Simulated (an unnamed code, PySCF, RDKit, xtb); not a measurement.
**C2HF3S: from the formula to a structure**

Task: start from the formula C2HF3S, draw up candidate structures, narrow them down in stages, and characterise the one that lies lowest at 600 K.

Plan: many cheap relaxations first (GFN2-xTB), then density-functional screening, relaxation at PBE0-D3(BJ)/def2-SVP, vibrations and a final energy. The numbers are computed, not measured.

10 further runs of the same task are left out: 10 set aside as unsound or not needed.

### Step 1. Possible bonding patterns

All bonding patterns within simple valence rules are listed by program: one Lewis structure each, at most two rings and one unusual centre or charged pair. O–O, O–halogen and N–halogen bonds and N–N–N chains are not drawn. That gives 32 candidates.

c052 FC(=S)C(F)F; c071 F/C=C(/F)SF; c085 FS#CC(F)F; c108 FC#[SH]=C(F)F; c145 F[C][C@H](F)SF (triplet); c172 F[S@@]1=CC1(F)F; c184 C#CS(F)(F)F; c224 FC(F)=C(F)S; c227 FC1=C(F)[SH]1F; c229 FC#S(/F)=C/F; c232 F[C]C(F)(F)S (triplet); c249 FC=S=C(F)F; c361 FC#C[SH](F)F; c432 F[C]C(F)(F)S; c466 FC1=[SH]C1(F)F; c488 F[SH]=C=C(F)F; c503 [CH]C(F)(F)SF; c531 FC(F)(F)C#[SH]; c571 FSC=C(F)F; c611 C#S(F)=C(F)F; c616 FC#SC(F)F; c722 C#SC(F)(F)F; c723 FC1=[S@](F)[C@@H]1F; c754 F[C][C@H](F)SF; c816 FC(F)(F)C=S; c846 FC=C=S(F)F; c859 F[C@@H]1SC1(F)F; c862 FC#S(/F)=C\F; c864 F/C=C(\F)SF; c877 FC1=CS1(F)F; c892 [CH]C(F)(F)SF (triplet); c947 FC1=[S@@](F)[C@@H]1F.

Candidates are built by distance geometry, with a force field where one applies, in up to four conformers (letters a to d). 6 starts with atoms placed at random are added, to find patterns that the rules miss.

**Question.** With final energies at CCSD(T)/def2-SVP + MP2/def2-TZVPP - MP2/def2-SVP, which structure will this search put lowest in free energy, and by what margin?

| quantity | value |
| --- | --- |
| lowest structure found | FC(F)(F)C=S, singlet, Cs |
| next finalist | FC(=S)C(F)F, singlet, 5.8 kcal/mol higher in G |
| share at equilibrium, among the finalists | 99.2 % |
| harmonic wavenumbers, lowest and highest (PBE0-D3(BJ)/def2-SVP) | 63 and 3134 cm⁻¹ |
| rotational constants, same geometry | 0.1839, 0.06187, 0.06114 cm⁻¹ |
| dipole moment (PBE0/def2-TZVPD) | 1.29 D |
| HOMO energy (PBE0/def2-TZVPD) | -7.48 eV |
| LUMO energy (PBE0/def2-TZVPD) | -3.35 eV |
| HOMO–LUMO gap (PBE0/def2-TZVPD) | 4.13 eV |
| lowest excitation (TD-CAM-B3LYP/def2-SVPD) | 2.21 eV (f = 0.000) |
| strongest of the states computed, same level | 6.30 eV (f = 0.216) |
| lowest triplet excitation, same level, Tamm-Dancoff | 1.65 eV |
| vertical ionisation energy | 9.83 eV |
| vertical electron affinity | 1.21 eV |
| vertical triplet less singlet | +1.64 eV |

The search ends on `FC(F)(F)C=S`. The margin of 5.8 kcal/mol over the next finalist is beyond the usual error of the last level; it says nothing of structures that weren't ranked. r2SCAN-D4/def2-SVP, PBE0-D3(BJ)/def2-SVP, HF/def2-SVP and MP2/def2-SVP already put its bonding pattern lowest among the structures in one piece; GFN2-xTB and HF/STO-3G favour the singlet F[C@@H]1SC1(F)F. Lowest found is not proven lowest: the search is finite, and each finalist counts with one conformer. Patterns outside the rules of the enumeration were met only by chance.
